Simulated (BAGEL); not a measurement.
# RI-MP2/aug-cc-pVDZ (density fitting with qzvpp-jkfit) run of CH5BS (SMILES [H]B([H])SC)

Aim: the energy change on altering one bond length of CH5BS at RI-MP2/aug-cc-pVDZ (density fitting with qzvpp-jkfit), from 2 runs. 

The results are computed with BAGEL 1.2.2.

2 further runs of the same task are left out: 1 that didn't finish, 1 set aside as unsound or not needed. Runs told in other sessions of the task aren't counted.

## Step 1: The structure to begin with

CH5BS: 8 atoms, total charge 0, spin state singlet. As SMILES, `[H]B([H])SC`. Geometry: relaxed at GFN2-xTB.

Bond lengths: B1–S4 1.743 Å, S4–C5 1.831 Å, B1–H2 1.168 Å, B1–H3 1.166 Å, C5–H6 1.084 Å, C5–H7 1.084 Å, C5–H8 1.086 Å. Angles: B1–S4–C5 104.6°, H2–B1–S4 120.5°, H3–B1–S4 116.7°, S4–C5–H6 110.1°, S4–C5–H7 107.5°, S4–C5–H8 108.6°, H2–B1–H3 122.8°, H6–C5–H7 110.4°, H6–C5–H8 110.4°, H7–C5–H8 109.8°.

## Step 2: The energy at RI-MP2/aug-cc-pVDZ (density fitting with qzvpp-jkfit)

Contents of mp2.json:

```json
{ "bagel" : [

{
  "title" : "molecule",
  "basis" : "aug-cc-pvdz.json",
  "df_basis" : "qzvpp-jkfit",
  "angstrom" : true,
  "geometry" : [
    { "atom" : "B", "xyz" : [    0.504820,    1.076520,   -1.039970 ] },
    { "atom" : "H", "xyz" : [    1.392850,    1.121670,   -0.282150 ] },
    { "atom" : "H", "xyz" : [    0.461190,    1.736030,   -2.001130 ] },
    { "atom" : "S", "xyz" : [   -0.823740,   -0.020990,   -0.781410 ] },
    { "atom" : "C", "xyz" : [   -0.431520,   -0.855950,    0.800170 ] },
    { "atom" : "H", "xyz" : [    0.641880,   -0.891960,    0.946010 ] },
    { "atom" : "H", "xyz" : [   -0.840650,   -1.858890,    0.749880 ] },
    { "atom" : "H", "xyz" : [   -0.904820,   -0.306430,    1.608590 ] }
  ]
},
{
  "title" : "hf"
},
{
  "title" : "mp2",
  "ncore" : 7
}

]}
```

The basis set aug-cc-pVDZ is read from a file made from the Basis Set Exchange's data (not shown).

Command:

```sh
$ BAGEL_NUM_THREADS=1 BAGEL mp2.json > mp2.out
```

The program printed:

```text
* using 1 threads per process

  ===============================================================
  ===============================================================

  *** Geometry ***

  { "atom" : "B", "xyz" : [      0.953972,      2.034328,     -1.965258 ] },
  { "atom" : "H", "xyz" : [      2.632105,      2.119649,     -0.533186 ] },
  { "atom" : "H", "xyz" : [      0.871523,      3.280621,     -3.781588 ] },
  { "atom" : "S", "xyz" : [     -1.556643,     -0.039665,     -1.476651 ] },
  { "atom" : "C", "xyz" : [     -0.815455,     -1.617511,      1.512102 ] },
  { "atom" : "H", "xyz" : [      1.212977,     -1.685560,      1.787700 ] },
  { "atom" : "H", "xyz" : [     -1.588598,     -3.512793,      1.417068 ] },
  { "atom" : "H", "xyz" : [     -1.709862,     -0.579069,      3.039795 ] },

  Number of auxiliary basis functions:      368

  Since a DF basis is specified, we compute 2- and 3-index integrals:
    o Being stored without compression. Storage requirement is 0.041 GB

  Number of basis functions:      118
  Number of electrons      :       32

    * METHOD: MOLECULE                             0.15

  *** RHF ***

  === Nuclear Repulsion ===
    94.6300015073

      * DIIS with orbital gradients will be used.

  === RHF iteration (aug-cc-pvdz.json) ===
      0       -462.81600593          0.01618299           0.05
      1       -462.98360157          0.00744215           0.05
      2       -463.00961055          0.00138954           0.05
      3       -463.01114357          0.00033171           0.05
      4       -463.01123643          0.00011234           0.05
      5       -463.01124841          0.00003795           0.04
      6       -463.01125055          0.00001529           0.04
      7       -463.01125091          0.00000461           0.04
      8       -463.01125094          0.00000121           0.04
      9       -463.01125094          0.00000034           0.04
     10       -463.01125094          0.00000009           0.04
     11       -463.01125094          0.00000003           0.04
     12       -463.01125094          0.00000001           0.04
     13       -463.01125094          0.00000000           0.04
    * SCF iteration converged.

    * Permanent dipole moment:
           (   -0.186397,     0.266570,    -0.579513) a.u.

    * METHOD: HF                                   0.77

  *** RHF ***

  === Nuclear Repulsion ===
    94.6300015073

      * DIIS with orbital gradients will be used.

  === RHF iteration (aug-cc-pvdz.json) ===
      0       -463.01125094          0.00000000           0.04
    * SCF iteration converged.

    * Permanent dipole moment:
           (   -0.186397,     0.266570,    -0.579513) a.u.

  === DF-MP2 calculation ===

    * freezing 7 orbitals
    * 3-index integral transformation done
    * assembly done

      MP2 correlation energy:   -0.3842368549      0.03

      MP2 total energy:       -463.3954877998

    * METHOD: MP2                                  0.13

  ===============================================================
```

Wall time 1.2 s (1 thread of Arm Neoverse V2, shared host); peak memory 0.12 GiB.

## Step 3: The distorted shape

Contents of job.json:

```json
{ "bagel" : [

{
  "title" : "molecule",
  "basis" : "aug-cc-pvdz.json",
  "df_basis" : "qzvpp-jkfit",
  "angstrom" : true,
  "geometry" : [
    { "atom" : "B", "xyz" : [       0.387162,       1.326990,      -1.514410 ] },
    { "atom" : "H", "xyz" : [       1.275192,       1.372140,      -0.756590 ] },
    { "atom" : "H", "xyz" : [       0.343532,       1.986500,      -2.475570 ] },
    { "atom" : "S", "xyz" : [      -0.941398,       0.229480,      -1.255850 ] },
    { "atom" : "C", "xyz" : [      -0.431520,      -0.855950,       0.800170 ] },
    { "atom" : "H", "xyz" : [       0.641880,      -0.891960,       0.946010 ] },
    { "atom" : "H", "xyz" : [      -0.840650,      -1.858890,       0.749880 ] },
    { "atom" : "H", "xyz" : [      -0.904820,      -0.306430,       1.608590 ] }
  ]
},

{
  "title" : "hf"
},

{
  "title" : "mp2",
  "ncore" : 7
}

]}
```

The basis set aug-cc-pVDZ is read from a file made from the Basis Set Exchange's data (not shown).

Command:

```sh
$ BAGEL_NUM_THREADS=1 BAGEL job.json > job.out
```

The program printed:

```text
* using 1 threads per process

  ===============================================================
  ===============================================================

  *** Geometry ***

  { "atom" : "B", "xyz" : [      0.731630,      2.507648,     -2.861820 ] },
  { "atom" : "H", "xyz" : [      2.409764,      2.592969,     -1.429748 ] },
  { "atom" : "H", "xyz" : [      0.649181,      3.753941,     -4.678149 ] },
  { "atom" : "S", "xyz" : [     -1.778984,      0.433654,     -2.373213 ] },
  { "atom" : "C", "xyz" : [     -0.815455,     -1.617511,      1.512102 ] },
  { "atom" : "H", "xyz" : [      1.212977,     -1.685560,      1.787700 ] },
  { "atom" : "H", "xyz" : [     -1.588598,     -3.512793,      1.417068 ] },
  { "atom" : "H", "xyz" : [     -1.709862,     -0.579069,      3.039795 ] },

  Number of auxiliary basis functions:      368

  Since a DF basis is specified, we compute 2- and 3-index integrals:
    o Being stored without compression. Storage requirement is 0.041 GB

  Number of basis functions:      118
  Number of electrons      :       32

    * METHOD: MOLECULE                             0.15

  *** RHF ***

  === Nuclear Repulsion ===
    85.0119210432

      * DIIS with orbital gradients will be used.

  === RHF iteration (aug-cc-pvdz.json) ===
      0       -462.77189388          0.01515609           0.04
      1       -462.92632114          0.00680017           0.05
      2       -462.95174834          0.00143474           0.04
      3       -462.95344519          0.00057509           0.04
      4       -462.95369276          0.00012308           0.05
      5       -462.95371043          0.00004689           0.04
      6       -462.95371341          0.00001821           0.04
      7       -462.95371398          0.00000526           0.04
      8       -462.95371403          0.00000144           0.04
      9       -462.95371403          0.00000041           0.04
     10       -462.95371403          0.00000012           0.04
     11       -462.95371403          0.00000004           0.04
     12       -462.95371403          0.00000002           0.04
     13       -462.95371403          0.00000001           0.04
    * SCF iteration converged.

    * Permanent dipole moment:
           (   -0.258459,     0.415363,    -0.859780) a.u.

    * METHOD: HF                                   0.74

  *** RHF ***

  === Nuclear Repulsion ===
    85.0119210432

      * DIIS with orbital gradients will be used.

  === RHF iteration (aug-cc-pvdz.json) ===
      0       -462.95371403          0.00000000           0.04
    * SCF iteration converged.

    * Permanent dipole moment:
           (   -0.258459,     0.415363,    -0.859780) a.u.

  === DF-MP2 calculation ===

    * freezing 7 orbitals
    * 3-index integral transformation done
    * assembly done

      MP2 correlation energy:   -0.3902054239      0.03

      MP2 total energy:       -463.3439194574

    * METHOD: MP2                                  0.14

  ===============================================================
```

Run time: 1.2 s. Hardware: 1 thread of Arm Neoverse V2, shared host; peak memory 0.12 GiB.

## Step 4: What came out

At RI-MP2/aug-cc-pVDZ (density fitting with qzvpp-jkfit), 7 core orbitals frozen:

```
                                                         quantity          value
                                        first shape: total energy  -463.39549 Eh
         first shape: correlation energy (7 core orbitals frozen)     -384.2 mEh
                                    distorted shape: total energy  -463.34392 Eh
     distorted shape: correlation energy (7 core orbitals frozen)     -390.2 mEh
energy change with the S4–C5 bond stretched from 1.831 to 2.380 Å       1.403 eV
```

What this shows: With the S4–C5 bond stretched from 1.831 to 2.380 Å the energy rises by 1.40 eV (135 kJ/mol). The first shape isn't relaxed at this level, so the change isn't measured from a minimum.
